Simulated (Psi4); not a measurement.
**C2H6O (dimethyl ether): levels of theory compared**

We compute a comparison of 3 runs (BHLYP/cc-pVDZ, M06-2X/cc-pVDZ, wB97X/cc-pVDZ) of C2H6O (dimethyl ether). 

The results are computed with Psi4 1.11.

1 further run of the same task is left out (set aside as unsound or not needed).

## Step 1: The system as given

C2H6O has 9 atoms, charge 0, and is taken as a singlet. SMILES: `COC`. The C1–H6 distance was set to 1.980 Å, away from the relaxed value. At this shape a bond of the SMILES string is far longer than usual.

Bond lengths: C1–O2 1.399 Å, O2–C3 1.399 Å, C1–H4 1.100 Å, C1–H5 1.090 Å, C3–H7 1.100 Å, C3–H8 1.090 Å, C3–H9 1.100 Å. Angles: C1–O2–C3 112.1°, O2–C1–H4 111.6°, O2–C1–H5 107.7°, O2–C3–H7 111.6°, O2–C3–H8 107.7°, O2–C3–H9 111.6°, H4–C1–H5 108.9°, H7–C3–H8 108.9°, H7–C3–H9 108.2°, H8–C3–H9 108.9°.

## Step 2: Energy and forces at BHLYP/cc-pVDZ (run 1)

Input file job.json:

```json
{
 "schema_name": "qcschema_input",
 "schema_version": 1,
 "molecule": {
  "schema_name": "qcschema_molecule",
  "schema_version": 2,
  "symbols": ["C", "O", "C", "H", "H", "H", "H", "H", "H"],
  "geometry": [-0.93239087, 0.58414836, -2.48717627, 0.91305897, -1.30652263, -2.39391828, 0.75369837, -2.74229874, -0.17983957, -2.84944243, -0.21647191, -2.4358891, -0.68661309, 1.61300975, -4.25531741, -0.591352, 2.98026817, 0.36505729, -1.08413588, -3.69923715, -0.02063014, 2.24255689, -4.16499795, -0.24705712, 1.02202058, -1.56758829, 1.51331725],
  "molecular_charge": 0,
  "molecular_multiplicity": 1,
  "fix_symmetry": "c1"
 },
 "driver": "gradient",
 "model": {
  "method": "bhhlyp",
  "basis": "cc-pVDZ"
 },
 "keywords": {
  "reference": "rks",
  "puream": true,
  "e_convergence": 1e-09,
  "d_convergence": 1e-08,
  "scf_type": "pk",
  "dft_radial_points": 99,
  "dft_spherical_points": 590
 }
}
```

Command:

```sh
$ psi4 --qcschema job.json -n 1 --memory 2200MB
```

stdout:

```text
[...]
  Running in c1 symmetry.
[...]
  Nuclear repulsion =   82.099449999035215
[...]
  Multiplicity = 1
[...]
  Nalpha       = 13
  Nbeta        = 13
[...]
    Number of basis functions: 72
[...]
   @RKS iter   1:  -154.65580562802887   -5.60346e-01   6.81072e-03 DIIS/ADIIS
[...]
   @RKS iter  12:  -154.81109830789418   -6.53699e-13   2.03533e-09 DIIS
[...]
    Orbital Energies [Eh]
    ---------------------
    Doubly Occupied:
       1A    -19.725495     2A    -10.696725     3A    -10.644320
       4A     -1.202295     5A     -0.833224     6A     -0.729272
       7A     -0.568632     8A     -0.566583     9A     -0.536060
      10A     -0.460405    11A     -0.422358    12A     -0.383403
      13A     -0.297485
[...]
  @RKS Final Energy:  -154.81109830789418
   => Energetics <=
    Nuclear Repulsion Energy =             82.0994499990352153
    One-Electron Energy =                -371.6708460351657095
    Two-Electron Energy =                 145.9059706342483196
    DFT Exchange-Correlation Energy =     -11.1456729060119937
    Empirical Dispersion Energy =           0.0000000000000000
    VV10 Nonlocal Energy =                  0.0000000000000000
    Total Energy =                       -154.8110983078941842
[...]
 Multipole Moments:
 ------------------------------------------------------------------------------------
     Multipole            Electronic (a.u.)      Nuclear  (a.u.)        Total (a.u.)
 ------------------------------------------------------------------------------------
 L = 1.  Multiply by 2.5417464519 to convert [e a0] to [Debye]
 Dipole X            :          1.3147260           -1.6427870           -0.3280610
 Dipole Y            :         -1.3396842            0.8464154           -0.4932688
 Dipole Z            :         -2.3999306            2.3531407           -0.0467899
 Magnitude           :                                                    0.5942453
[...]
  -Total Gradient:
     Atom            X                  Y                   Z
    ------   -----------------  -----------------  -----------------
       1       -0.026558726976     0.002918358555    -0.020261041812
       2        0.026316655234    -0.037318127236    -0.010418579732
       3       -0.000475377996     0.007435625570    -0.004761034453
       4       -0.001426550577    -0.007665899700    -0.016053507206
       5       -0.004916541534    -0.009837158451    -0.008592183654
       6        0.007677094878     0.046720361323     0.054978408440
       7       -0.000732709127    -0.000824180318     0.000492258972
       8       -0.000140005255     0.000281877403     0.001370228821
       9        0.000256222891    -0.001712416839     0.003245949398
[...]
```

Wall time 40 s (1 thread of Intel Xeon at 2.50GHz (Skylake/Cascade Lake), shared host); peak memory 1.3 GiB.

## Step 3: The energy at M06-2X/cc-pVDZ (run 2)

Input file job.inp:

```
memory 2.2 GB

molecule {
  C
  O 1 R2
  C 2 R3 1 A3
  H 1 R4 2 A4 3 D4
  H 1 R5 4 A5 2 D5
  H 1 R6 5 A6 4 D6
  H 3 R7 2 A7 1 D7
  H 3 R8 7 A8 2 D8
  H 3 R9 8 A9 7 D9

  R2 = 1.398973
  R3 = 1.39897
  A3 = 112.07819
  R4 = 1.09971
  A4 = 111.5649
  D4 = -60.55437
  R5 = 1.090322
  A5 = 108.88043
  D5 = 118.73563
  R6 = 1.9795
  A6 = 108.88032
  D6 = -117.74384
  R7 = 1.09971
  A7 = 111.56493
  D7 = 60.56885
  R8 = 1.090322
  A8 = 108.87988
  D8 = -118.73568
  R9 = 1.099711
  A9 = 108.88035
  D9 = 117.74334
  units angstrom
  symmetry c1
  no_reorient
  no_com
}

set globals {
  puream true
  e_convergence 1e-09
  d_convergence 1e-08
  scf_type pk
  dft_radial_points 99
  dft_spherical_points 590
}

e_tot, wfn = energy("m06-2x/cc-pVDZ", return_wfn=True)
oeprop(wfn, "MAYER_INDICES", "LOWDIN_CHARGES", "WIBERG_LOWDIN_INDICES")
print_variables()
```

Command:

```sh
$ psi4 -n 1 job.inp job.out
```

job.out:

```text
[...]
  Running in c1 symmetry.
[...]
  Nuclear repulsion =   82.099449427692790
[...]
  Multiplicity = 1
[...]
  Nalpha       = 13
  Nbeta        = 13
[...]
    Number of basis functions: 72
[...]
   @RKS iter   1:  -154.67446727378962   -4.91248e-01   6.86653e-03 DIIS/ADIIS
[...]
   @RKS iter  11:  -154.83453731542079   -1.11697e-11   9.68901e-09 DIIS
[...]
    Orbital Energies [Eh]
    ---------------------
    Doubly Occupied:
       1A    -19.670887     2A    -10.643765     3A    -10.596300
       4A     -1.185109     5A     -0.823657     6A     -0.719322
       7A     -0.564713     8A     -0.563035     9A     -0.534329
      10A     -0.454942    11A     -0.420308    12A     -0.382714
      13A     -0.297425
[...]
  @RKS Final Energy:  -154.83453731542079
   => Energetics <=
    Nuclear Repulsion Energy =             82.0994494276927895
    One-Electron Energy =                -371.6405354524173390
    Two-Electron Energy =                 145.0494905800141510
    DFT Exchange-Correlation Energy =     -10.3429418707103906
    Empirical Dispersion Energy =           0.0000000000000000
    VV10 Nonlocal Energy =                  0.0000000000000000
    Total Energy =                       -154.8345373154207891
[...]
 Multipole Moments:
 ------------------------------------------------------------------------------------
     Multipole            Electronic (a.u.)      Nuclear  (a.u.)        Total (a.u.)
 ------------------------------------------------------------------------------------
 L = 1.  Multiply by 2.5417464519 to convert [e a0] to [Debye]
 Dipole X            :          1.0889048           -0.5802682            0.5086366
 Dipole Y            :          2.1914442           -2.4145126           -0.2230684
 Dipole Z            :          1.7912925           -1.6690879            0.1222046
 Magnitude           :                                                    0.5686868
[...]
```

It took 67 s on 1 thread of Intel Xeon at 2.50GHz (Skylake/Cascade Lake), shared host; peak memory 1.5 GiB.

## Step 4: Energy and forces at wB97X/cc-pVDZ (run 3)

Input file c2h6o.in:

```
memory 2200 MB

molecule molecule1 {
  0 1
  C     -0.93239087     0.58414836    -2.48717627
  O      0.91305897    -1.30652263    -2.39391828
  C      0.75369837    -2.74229874    -0.17983957
  H     -2.84944243    -0.21647191    -2.43588910
  H     -0.68661309     1.61300975    -4.25531741
  H     -0.59135200     2.98026817     0.36505729
  H     -1.08413588    -3.69923715    -0.02063014
  H      2.24255689    -4.16499795    -0.24705712
  H      1.02202058    -1.56758829     1.51331725
  units au
  symmetry c1
}

set globals {
  puream               true
  e_convergence        1e-09
  d_convergence        1e-08
  scf_type             pk
  dft_radial_points    99
  dft_spherical_points 590
}

e, wfn = gradient('wb97x/cc-pVDZ', return_wfn=True)
```

Command:

```sh
$ psi4 -n 1 c2h6o.in c2h6o.out
```

c2h6o.out:

```text
[...]
  Running in c1 symmetry.
[...]
  Nuclear repulsion =   82.099449999035215
[...]
  Multiplicity = 1
[...]
  Nalpha       = 13
  Nbeta        = 13
[...]
    Number of basis functions: 72
[...]
   @RKS iter   1:  -154.73908589042534   -6.64511e-01   6.16143e-03 DIIS/ADIIS
[...]
   @RKS iter  12:  -154.86547152576509   -3.55271e-12   5.05984e-09 DIIS
[...]
    Orbital Energies [Eh]
    ---------------------
    Doubly Occupied:
       1A    -19.245919     2A    -10.368665     3A    -10.318850
       4A     -1.192838     5A     -0.858714     6A     -0.756681
       7A     -0.604396     8A     -0.602421     9A     -0.573349
      10A     -0.498804    11A     -0.460250    12A     -0.420830
      13A     -0.340852
[...]
  @RKS Final Energy:  -154.86547152576509
   => Energetics <=
    Nuclear Repulsion Energy =             82.0994499990352153
    One-Electron Energy =                -371.6580699628286766
    Two-Electron Energy =                 149.5001773556038529
    DFT Exchange-Correlation Energy =     -14.8070289175754581
    Empirical Dispersion Energy =           0.0000000000000000
    VV10 Nonlocal Energy =                  0.0000000000000000
    Total Energy =                       -154.8654715257650878
[...]
 Multipole Moments:
 ------------------------------------------------------------------------------------
     Multipole            Electronic (a.u.)      Nuclear  (a.u.)        Total (a.u.)
 ------------------------------------------------------------------------------------
 L = 1.  Multiply by 2.5417464519 to convert [e a0] to [Debye]
 Dipole X            :          1.3396247           -1.6427870           -0.3031623
 Dipole Y            :         -1.3500811            0.8464154           -0.5036657
 Dipole Z            :         -2.4085011            2.3531407           -0.0553603
 Magnitude           :                                                    0.5904670
[...]
  -Total Gradient:
     Atom            X                  Y                   Z
    ------   -----------------  -----------------  -----------------
       1       -0.027009396545    -0.001359127158    -0.027214649797
       2        0.020318242114    -0.036084771328    -0.004487669902
       3        0.000636759177     0.007109519084    -0.003798223156
       4        0.004103747075    -0.005070055076    -0.015437774870
       5       -0.005290726190    -0.011704362806    -0.002878758253
       6        0.007383985992     0.046833612075     0.054335469481
       7        0.004023958496     0.001636923605    -0.000313430673
       8       -0.003792314087     0.003794389601     0.001349617085
       9       -0.000345638031    -0.005156585597    -0.001560951275
[...]
```

Run time: 49 s. Hardware: 1 thread of Intel Xeon at 2.50GHz (Skylake/Cascade Lake), shared host; peak memory 1.3 GiB.

## Step 5: All runs side by side

```
run           level      task               properties  energy (Eh)  dipole moment (D)  HOMO energy (eV)  LUMO energy (eV)  wall time
  1   BHLYP/cc-pVDZ  gradient                        –  -154.811098               1.51             -8.09             -0.27       40 s
  2  M06-2X/cc-pVDZ    energy  (mayer, lowdin, wiberg)  -154.834537               1.45             -8.09             -0.36       67 s
  3   wB97X/cc-pVDZ  gradient                        –  -154.865472               1.50             -9.28              0.91       49 s
```

## Step 6: Results

| quantity | value |
| --- | --- |
| run 3: total energy | -154.86547 Eh |
| run 3: dipole moment | 1.50 D |
| run 3: HOMO energy | -9.28 eV |
| run 3: LUMO energy | 0.91 eV |
| run 3: HOMO–LUMO gap | 10.19 eV |
| run 3: largest force on an atom | 3.708 eV/Å |

What this shows: The dipole moment (its size) runs from 1.45 D (M06-2X/cc-pVDZ) to 1.51 D (BHLYP/cc-pVDZ). The HOMO–LUMO gap runs from 7.73 eV (M06-2X/cc-pVDZ) to 10.19 eV (wB97X/cc-pVDZ). Totals of different functionals can't be ranked against each other. In runs 1, 2, 3 a closed-shell determinant meets a far-stretched bond, which it describes badly. All runs together took 2.6 min, the longest 67 s.
